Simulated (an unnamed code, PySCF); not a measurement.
Molecule: C₄H₆S (charge 0, singlet). SMILES: C1=CCSC1
Coordinates optimised at B3LYP-D3(BJ)/def2-TZVP (unnamed code):
```xyz
11

C     -1.3436     0.0597    -0.0770
C     -0.7208    -1.3022    -0.0537
C      0.6008    -1.3627     0.0220
C      1.3435    -0.0632     0.0769
S      0.0562     1.2477     0.0148
H     -1.9152     0.2296    -0.9922
H     -2.0168     0.2132     0.7694
H     -1.3523    -2.1815    -0.0983
H      1.1506    -2.2959     0.0451
H      1.9270     0.0329     0.9953
H      2.0287     0.0492    -0.7663
```

Wanted: enthalpy of formation at 298 K, in kcal/mol. Terms: six Cartesian d functions in 6-31G* and its kin unless marked 5d; open shells spin-unrestricted; no dispersion term unless named; non-relativistic; no spin-orbit coupling. First-principles rows: single points at B3LYP-D3(BJ) geometries (unnamed code), with unscaled harmonic terms from B3LYP/6-31G* (unnamed code) at its own minima, enthalpies of formation by atomisation with measured atoms.

```
species   coefficient  E at HF/6-31G* (unnamed code), Eh  E at M06-2X/def2-TZVPD (PySCF), Eh  H(298 K) - E, kcal/mol
--------  -----------  ---------------------------  ----------------------------------  ----------------------
C1=CCSC1           +1                   -552.45530                          -554.18399                   60.06
C atom             -4                    -37.68086                           -37.84258                       -
H atom             -6                     -0.49823                            -0.49815                       -
S atom             -1                   -397.47596                          -398.09479                       -
```

The atoms take no thermal term, since their enthalpies of formation at 0 K are used: the result is the sum of coefficient times E, plus the molecule's thermal term, plus number times (enthalpy of formation minus H(298) - H(0)) over the atoms. Measured values of the atoms (G2/97 table in ASE), kcal/mol:

```csv
atom,number,enthalpy of formation of the gas at 0 K,H(298) - H(0) of the element's standard state
C,4,169.98,0.25
H,6,51.63,1.01
S,1,65.66,1.05
```

Measured values: CRC Handbook, as tabulated in the package chemicals; they hold spin-orbit and core effects, anharmonicity.  Value to compare with, the measured value: 20.8 kcal/mol. 1 Eh = 627.5095 kcal/mol.

Question: Work the quantity out at each level, and compare with the measured value.

Answer: 
- HF/6-31G*: the sum of coefficient times E is -1.26652 Eh, or -794.75 kcal/mol; the thermal terms add 60.06; the atoms' measured terms add 1047.25. Result: 312.6 kcal/mol. Its error against the measured value is 291.8 kcal/mol.
- M06-2X/def2-TZVPD: the sum of coefficient times E is -1.72998 Eh, or -1085.58 kcal/mol; the thermal terms add 60.06; the atoms' measured terms add 1047.25. Result: 21.7 kcal/mol. Its error against the measured value is 0.9 kcal/mol.
